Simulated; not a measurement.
`N=C(N)S` + H₂S → `N=C(S)S` + NH₃  (substitution at a C–N bond)

Isolated molecules relaxed with PBE0-D4/def2-TZVP; ΔE leaves out vibrations. CCSD(T)/CBS is the MP2 limit (def2-TZVPP, def2-QZVPP) plus CCSD(T) − MP2 in def2-TZVPP, frozen cores. This one scheme is used for every species. DFT in def2-TZVPP. One conformer a species, not always the lowest.

`N=C(N)S`:

Cartesian coordinates in Å:
```
N 0.988 -0.521 1.133
C 0.238 -0.171 0.176
N -0.776 0.735 0.348
S 0.408 -0.796 -1.489
H 1.765 -1.093 0.822
H -0.933 0.971 1.317
H -1.613 0.587 -0.191
H -0.078 0.288 -2.117
```

H₂S:

Z-matrix (Å, degrees):
```
S
H 1 1.341
H 1 1.341 2 92.3
```

`N=C(S)S`:

```xyz
7

N     1.262    0.350   -1.061
C     0.291    0.162   -0.281
S    -1.083    1.259   -0.410
S     0.248   -1.128    0.942
H     1.969   -0.377   -0.986
H    -1.601    1.011    0.801
H    -1.085   -1.276    0.994
```

NH₃:

Z-matrix (Å, degrees):
```
N
H 1 1.013
H 1 1.013 2 107.1
H 1 1.013 2 107.1 3 -114.5
```

CCSD(T)/CBS gives +23.5 kJ/mol.

Problem. Another level gave +30.8 kJ/mol. Which?
A. HF/def2-TZVPP
B. LC-ωPBE/def2-TZVPP
C. PBE0-D4/def2-TZVPP
D. revPBE/def2-TZVPP

Solution. C. PBE0-D4 30.8, LC-ωPBE 37.9, revPBE 25.5, HF/def2-TZVPP 44.6 kJ/mol.

Largest T1 diagnostic among the species: 0.014.

From BLYP to BHLYP (50 % exact exchange), in def2-TZVPP and without D4, ΔE moves by +10.1 kJ/mol. Leaving LDA and LC-ωPBE aside and taking each functional with its dispersion term where it has one, the values, not all of them listed here, spread over 13.0 kJ/mol, from revPBE-D4 to CAM-B3LYP-D4. LDA lies +9.8 kJ/mol from PBE without D4. In def2-TZVPP, CCSD(T) changes the Hartree–Fock value by −17.4 kJ/mol (the triples alone add −3.7 kJ/mol) and MP2 changes it by −20.9 kJ/mol.

CCSD(T)/CBS has its own doubt, a few kJ/mol and more with outer-core shells, so smaller differences from it don't rank the levels.

Wall-clock times of runs on species here (3 to 8 atoms): revPBE-D4/def2-TZVPP single point (4 runs), 0.15 to 2.3 s each; CAM-B3LYP-D4/def2-TZVPP single point (4 runs), 0.25 to 3.5 s each; PBE0-D4/def2-TZVP relaxation (4 runs), 0.6 to 34 s each; PBE0-D4/def2-TZVP vibrational analysis (4 runs), 2.9 s to 1.7 min each. They ran on 2 to 4 threads of various AMD EPYC, Arm Neoverse and Intel Xeon processors (where recorded). Some hosts were shared, and the program was a development build.
